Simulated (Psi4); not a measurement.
# CH4N2S (SMILES NC(N)=S): CAM-B3LYP/aug-cc-pVDZ (sweep point 5), part 2 of 2

Psi4 1.11. The steps go on from the part before.

## Step 3: The doublet cation

File calc.py:

```python
import psi4

psi4.set_memory('1600 MB')
psi4.set_num_threads(1)
psi4.core.set_output_file('output.dat', False)

mol = psi4.geometry("""
1 2
N      0.26299318     2.12535608    -0.59490468
C     -0.39899677    -0.34685923    -0.66093171
N      0.23712283    -1.69060568     1.42334172
S     -1.87436265    -1.62943525    -3.10482002
H     -0.41967038     3.19552688    -2.00634112
H      0.58505921     2.98805385     1.06975506
H     -0.00931635    -3.56846433     1.29569072
H      1.61720872    -1.07359121     2.57821004
units bohr
symmetry c1
""")

options = {'basis': 'aug-cc-pVDZ', 'reference': 'uks', 'puream': True, 'scf_type': 'pk', 'dft_radial_points': 75, 'dft_spherical_points': 302, 'maxiter': 100}
psi4.set_options(options)

e_tot = psi4.energy('cam-b3lyp', molecule=mol)
print(f'total energy {e_tot:.8f} hartree = {e_tot * 27.211386:.5f} eV')
for k, v in sorted(psi4.core.scalar_variables().items()):
    print(f'{k:45s} {v:18.10f}')
```

Started as:

```sh
python calc.py
```

output.dat:

```text
=> Loading Basis Set <=

    Name: AUG-CC-PVDZ
    Role: ORBITAL
    Keyword: BASIS

         ---------------------------------------------------------
                                   SCF
                              UKS Reference
                        1 Threads,   1525 MiB Core
         ---------------------------------------------------------

  ==> Geometry <==

    Molecular point group: c1
    Full point group: C1

    Geometry (in Bohr), charge = 1, multiplicity = 2:

       Center              X                  Y                   Z               Mass
    ------------   -----------------  -----------------  -----------------  -----------------
         N            0.998754951909     2.764977291765     0.623860332068    14.003074004430
         C            0.336765001909     0.292761981765     0.557833302068    12.000000000000
         N            0.972884601909    -1.050984468235     2.642106732068    14.003074004430
         S           -1.138600878091    -0.989814038235    -1.886055007932    31.972071174400
         H            0.316091391909     3.835148091765    -0.787576107932     1.007825032230
         H            1.320820981909     3.627675061765     2.288520072068     1.007825032230
         H            0.726445421909    -2.928843118235     2.514455732068     1.007825032230
         H            2.352970491909    -0.433969998235     3.796975052068     1.007825032230

  Running in c1 symmetry.

  Rotational constants: A =      0.35598  B =      0.17254  C =      0.11655 [cm^-1]
  Rotational constants: A =  10672.12197  B =   5172.67407  C =   3493.93586 [MHz]
  Nuclear repulsion =  158.226581208319743

  Charge       = 1
  Multiplicity = 2
  Electrons    = 39
  Nalpha       = 20
  Nbeta        = 19

  ==> Algorithm <==

  SCF Algorithm Type is PK.
  DIIS enabled.
  MOM disabled.
  Fractional occupation disabled.
  Guess Type is SAD.
  Energy threshold   = 1.00e-06
  Density threshold  = 1.00e-06
  Integral threshold = 1.00e-12

  ==> Primary Basis <==

  Basis Set: AUG-CC-PVDZ
    Blend: AUG-CC-PVDZ
    Number of shells: 58
    Number of basis functions: 132
    Number of Cartesian functions: 140
    Spherical Harmonics?: true
    Max angular momentum: 2

  ==> DFT Potential <==

   => LibXC <=

    Version 7.1.2

   => Composite Functional: CAM-B3LYP <=

    CAM-B3LYP Hyb-GGA Exchange-Correlation Functional

    Deriv               =              1
    GGA                 =           TRUE
    Meta                =          FALSE

    Exchange Hybrid     =           TRUE
    MP2 Hybrid          =          FALSE

   => Exchange Functionals <=

    0.3500         Becke 88 [omega = 0.3300]
    0.4600   Short-range recipe for B88 functional - erf [omega = 0.3300]

   => Exact (HF) Exchange <=

    0.4600            HF,LR [omega = 0.3300]
    0.1900               HF

   => Correlation Functionals <=

    0.1900   Vosko, Wilk & Nusair (VWN5)
    0.8100   Lee, Yang & Parr

   => LibXC Density Thresholds  <==

    XC_HYB_GGA_XC_CAM_B3LYP:  1.00E-14

   => Molecular Quadrature <=

    Radial Scheme          =       TREUTLER
    Pruning Scheme         =           NONE
    Nuclear Scheme         =       TREUTLER

    Blocking Scheme        =         OCTREE
    BS radius alpha        =              1
    Pruning alpha          =              1
    Radial Points          =             75
    Spherical Points       =            302
    Total Points           =         173806
    Total Blocks           =           1352
    Max Points             =            256
    Max Functions          =            132
    Weights Tolerance      =       1.00E-15

  ==> Integral Setup <==

  Using in-core PK algorithm.
   Calculation information:
      Number of atoms:                   8
      Number of AO shells:              58
      Number of primitives:            156
      Number of atomic orbitals:       140
      Number of basis functions:       132

      Integral cutoff                 1.00e-12
      Number of threads:                 1

  Performing in-core PK
  Using 115593093 doubles for integral storage.
  We computed 1463485 shell quartets total.
  Whereas there are 1464616 unique shell quartets.

  Computing range-separated integrals for PK
  We computed 1463485 wK shell quartets total.
  Whereas there are 1464616 wK unique shell quartets.

  ==> DiskJK: Disk-Based J/K Matrices <==

    J tasked:                  Yes
    K tasked:                  Yes
    wK tasked:                 Yes
    Omega:               3.300E-01
    Memory [MiB]:             1029
    Schwarz Cutoff:          1E-12

  Cached 16.7% of DFT collocation blocks in 0.104 [GiB].

  Minimum eigenvalue in the overlap matrix is 1.6573300418E-04.
  Reciprocal condition number of the overlap matrix is 1.5423719334E-05.
    Using symmetric orthogonalization.

  ==> Pre-Iterations <==

  SCF Guess: Superposition of Atomic Densities via on-the-fly atomic UHF (no occupation information).

   -------------------------
    Irrep   Nso     Nmo
   -------------------------
     A        132     132
   -------------------------
    Total     132     132
   -------------------------

  ==> Iterations <==

                        Total Energy        Delta E     RMS |[F,P]|

   @UKS iter SAD:  -547.80832690335603   -5.47808e+02   0.00000e+00
   @UKS iter   1:  -547.61204836747766    1.96279e-01   5.97943e-03 DIIS/ADIIS
   @UKS iter   2:  -547.05338685009610    5.58662e-01   9.03813e-03 DIIS/ADIIS
   @UKS iter   3:  -547.84600714397254   -7.92620e-01   1.67772e-03 DIIS/ADIIS
   @UKS iter   4:  -547.88014758956922   -3.41404e-02   5.04609e-04 DIIS/ADIIS
   @UKS iter   5:  -547.88246423983776   -2.31665e-03   2.17513e-04 DIIS/ADIIS
   @UKS iter   6:  -547.88298221713183   -5.17977e-04   5.17359e-05 DIIS
   @UKS iter   7:  -547.88306402058868   -8.18035e-05   1.88139e-05 DIIS
   @UKS iter   8:  -547.88310177696940   -3.77564e-05   1.30104e-05 DIIS
   @UKS iter   9:  -547.88313157102857   -2.97941e-05   1.14832e-05 DIIS
   @UKS iter  10:  -547.88317205426051   -4.04832e-05   1.03700e-05 DIIS
   @UKS iter  11:  -547.88323853466090   -6.64804e-05   8.99296e-06 DIIS
   @UKS iter  12:  -547.88332629764579   -8.77630e-05   6.77154e-06 DIIS
   @UKS iter  13:  -547.88334083897917   -1.45413e-05   3.26347e-06 DIIS
   @UKS iter  14:  -547.88334852583341   -7.68685e-06   2.69775e-06 DIIS
   @UKS iter  15:  -547.88334898249582   -4.56662e-07   8.11367e-07 DIIS
  Energy and wave function converged.

  ==> Post-Iterations <==

   Electrons on quadrature grid:
      Nalpha   =   20.0000087141 ; deviation = 8.714e-06
      Nbeta    =   19.0000079128 ; deviation = 7.913e-06
      Ntotal   =   39.0000166269 ; deviation = 1.663e-05

   @Spin Contamination Metric:   4.053650717E-03
   @S^2 Expected:                7.500000000E-01
   @S^2 Observed:                7.540536507E-01
   @S   Expected:                5.000000000E-01
   @S   Observed:                5.000000000E-01

    Orbital Energies [Eh]
    ---------------------

    Alpha Occupied:

       1A    -89.226100     2A    -14.664871     3A    -14.664841
       4A    -10.627543     5A     -8.287061     6A     -6.257764
       7A     -6.248702     8A     -6.240082     9A     -1.305783
      10A     -1.202284    11A     -1.103999    12A     -0.923635
      13A     -0.856569    14A     -0.848286    15A     -0.769369
      16A     -0.722631    17A     -0.711287    18A     -0.602306
      19A     -0.570453    20A     -0.557637

    Alpha Virtual:

      21A     -0.197391    22A     -0.146335    23A     -0.119316
      24A     -0.108989    25A     -0.095194    26A     -0.078212
      27A     -0.063746    28A     -0.060430    29A     -0.044897
      30A     -0.029350    31A     -0.025770    32A     -0.021763
      33A     -0.020618    34A     -0.006335    35A      0.005308
      36A      0.018753    37A      0.020540    38A      0.031021
      39A      0.031941    40A      0.038817    41A      0.061663
      42A      0.061901    43A      0.075530    44A      0.075964
      45A      0.119514    46A      0.121118    47A      0.134951
      48A      0.159784    49A      0.164265    50A      0.171731
      51A      0.199486    52A      0.209562    53A      0.215497
      54A      0.235239    55A      0.248625    56A      0.279682
      57A      0.298649    58A      0.300158    59A      0.317645
      60A      0.333614    61A      0.339561    62A      0.356636
      63A      0.361165    64A      0.374844    65A      0.388207
      66A      0.388262    67A      0.394464    68A      0.432700
      69A      0.443474    70A      0.479524    71A      0.517290
      72A      0.533978    73A      0.553143    74A      0.576272
      75A      0.579178    76A      0.593989    77A      0.594366
      78A      0.622341    79A      0.664135    80A      0.664563
      81A      0.693636    82A      0.700885    83A      0.721444
      84A      0.762608    85A      0.763418    86A      0.822521
      87A      0.829959    88A      0.870100    89A      0.890964
      90A      0.906722    91A      0.934506    92A      1.009585
      93A      1.090742    94A      1.092853    95A      1.116680
      96A      1.185672    97A      1.244739    98A      1.290999
      99A      1.345131   100A      1.380535   101A      1.446601
     102A      1.470035   103A      1.536854   104A      1.629901
     105A      1.642777   106A      1.643446   107A      1.687219
     108A      1.757934   109A      1.797967   110A      1.885180
     111A      1.888010   112A      1.922661   113A      1.925522
     114A      1.967960   115A      1.991519   116A      2.007917
     117A      2.071077   118A      2.121021   119A      2.165953
     120A      2.170746   121A      2.264362   122A      2.352313
     123A      2.381727   124A      2.419455   125A      2.422853
     126A      2.547757   127A      2.658231   128A      2.816556
     129A      2.927250   130A      3.005269   131A      3.040387
     132A      3.303371

    Beta Occupied:

       1A    -89.220540     2A    -14.664091     3A    -14.664062
       4A    -10.628306     5A     -8.281100     6A     -6.245272
       7A     -6.239165     8A     -6.236283     9A     -1.302652
      10A     -1.199756    11A     -1.074849    12A     -0.916925
      13A     -0.851653    14A     -0.839172    15A     -0.768554
      16A     -0.717332    17A     -0.698018    18A     -0.567438
      19A     -0.544411

    Beta Virtual:

      20A     -0.346687    21A     -0.195969    22A     -0.145753
      23A     -0.112703    24A     -0.106548    25A     -0.091255
      26A     -0.076907    27A     -0.062650    28A     -0.059853
      29A     -0.041400    30A     -0.028517    31A     -0.025188
      32A     -0.019730    33A     -0.017629    34A     -0.001805
      35A      0.005496    36A      0.020155    37A      0.021924
      38A      0.031890    39A      0.034258    40A      0.040391
      41A      0.065275    42A      0.070886    43A      0.079338
      44A      0.087366    45A      0.123075    46A      0.126781
      47A      0.135209    48A      0.164293    49A      0.172038
      50A      0.178158    51A      0.201505    52A      0.212262
      53A      0.221201    54A      0.237484    55A      0.249085
      56A      0.282904    57A      0.300370    58A      0.300508
      59A      0.321543    60A      0.335171    61A      0.341247
      62A      0.360862    63A      0.363505    64A      0.375900
      65A      0.388136    66A      0.390371    67A      0.402774
      68A      0.433951    69A      0.445781    70A      0.482966
      71A      0.518927    72A      0.538977    73A      0.554812
      74A      0.577232    75A      0.581980    76A      0.595667
      77A      0.602051    78A      0.636403    79A      0.668950
      80A      0.669945    81A      0.698372    82A      0.709660
      83A      0.726257    84A      0.764514    85A      0.793557
      86A      0.828851    87A      0.836409    88A      0.876516
      89A      0.907680    90A      0.912629    91A      0.950231
      92A      1.012888    93A      1.093756    94A      1.095603
      95A      1.119772    96A      1.186148    97A      1.248879
      98A      1.293819    99A      1.345351   100A      1.381985
     101A      1.446810   102A      1.471321   103A      1.537659
     104A      1.631452   105A      1.643448   106A      1.645386
     107A      1.688079   108A      1.758576   109A      1.799024
     110A      1.887157   111A      1.888587   112A      1.923582
     113A      1.926582   114A      1.968329   115A      1.992321
     116A      2.008761   117A      2.071914   118A      2.122054
     119A      2.167293   120A      2.171785   121A      2.265796
     122A      2.353308   123A      2.383748   124A      2.420563
     125A      2.423653   126A      2.549235   127A      2.659207
     128A      2.817536   129A      2.928030   130A      3.006493
     131A      3.041587   132A      3.304045

    Final Occupation by Irrep:
              A
    DOCC [    19 ]
    SOCC [     1 ]
    NA   [    20 ]
    NB   [    19 ]

  @UKS Final Energy:  -547.88334898249582

   => Energetics <=

    Nuclear Repulsion Energy =            158.2265812083197432
    One-Electron Energy =               -1056.3956493637995209
    Two-Electron Energy =                 384.8216265542887413
    DFT Exchange-Correlation Energy =     -34.5359073813048525
    Empirical Dispersion Energy =           0.0000000000000000
    VV10 Nonlocal Energy =                  0.0000000000000000
    Total Energy =                       -547.8833489824958178

  UHF NO Occupations:
  HONO-2 :   18  A 1.9996689
  HONO-1 :   19  A 1.9985141
  HONO-0 :   20  A 1.0000000
  LUNO+0 :   21  A 0.0014859
  LUNO+1 :   22  A 0.0003311
  LUNO+2 :   23  A 0.0001021
  LUNO+3 :   24  A 0.0000805

Computation Completed

Properties will be evaluated at   0.000000,   0.000000,   0.000000 [a0]

Properties computed using the SCF density matrix

 Multipole Moments:

 ------------------------------------------------------------------------------------
     Multipole            Electronic (a.u.)      Nuclear  (a.u.)        Total (a.u.)
 ------------------------------------------------------------------------------------

 L = 1.  Multiply by 2.5417464519 to convert [e a0] to [Debye]
 Dipole X            :         -1.8041502            2.3207811            0.5166309
 Dipole Y            :         -1.5683854            2.0175071            0.4491217
 Dipole Z            :         -2.9885015            3.8442639            0.8557624
 Magnitude           :                                                    1.0958773

 ------------------------------------------------------------------------------------

	total time  =         64 seconds =       1.07 minutes
```

On the terminal:

```text
total energy -547.88334898 hartree = -14908.66529 eV
CURRENT ENERGY                                   -547.8833489825
CURRENT REFERENCE ENERGY                         -547.8833489825
DD SOLVATION ENERGY                                 0.0000000000
DFT FUNCTIONAL TOTAL ENERGY                      -547.8833489825
DFT TOTAL ENERGY                                 -547.8833489825
DFT VV10 ENERGY                                     0.0000000000
DFT XC ENERGY                                     -34.5359073813
GRID ELECTRONS ALPHA                               20.0000087141
GRID ELECTRONS BETA                                19.0000079128
GRID ELECTRONS TOTAL                               39.0000166269
NUCLEAR REPULSION ENERGY                          158.2265812083
ONE-ELECTRON ENERGY                             -1056.3956493638
PCM POLARIZATION ENERGY                             0.0000000000
PE ENERGY                                           0.0000000000
SCF ITERATION ENERGY                             -547.8833489825
SCF ITERATIONS                                     15.0000000000
SCF TOTAL ENERGY                                 -547.8833489825
TWO-ELECTRON ENERGY                               384.8216265543
XC GRID RADIAL POINTS                              75.0000000000
XC GRID SPHERICAL POINTS                          302.0000000000
XC GRID TOTAL POINTS                           173806.0000000000
```

Run time: 66 s. Hardware: 1 thread of Intel Xeon at 2.70GHz, shared host; peak memory 1.3 GiB.

## Step 4: Results

This closing draws on all 2 parts.

At CAM-B3LYP/aug-cc-pVDZ (sweep point 5):

| quantity | value |
| --- | --- |
| singlet CH4N2S: total energy | -548.19213 Eh |
| singlet CH4N2S: dipole moment | 5.08 D |
| singlet CH4N2S: HOMO energy | -7.43 eV |
| singlet CH4N2S: LUMO energy | -0.16 eV |
| singlet CH4N2S: HOMO–LUMO gap | 7.27 eV |
| doublet cation: total energy | -547.88335 Eh |
| doublet cation: HOMO energy (highest over α and β) | -14.81 eV |
| doublet cation: LUMO energy (lowest over α and β) | -9.43 eV |
| doublet cation: ⟨S²⟩ | 0.754 |
| vertical ionisation energy (to the doublet cation) | 8.402 eV |

In words: The vertical ionisation energy comes to 8.40 eV (811 kJ/mol). −ε(HOMO) before ionisation, 7.43 eV, is 0.98 eV below this ionisation energy.
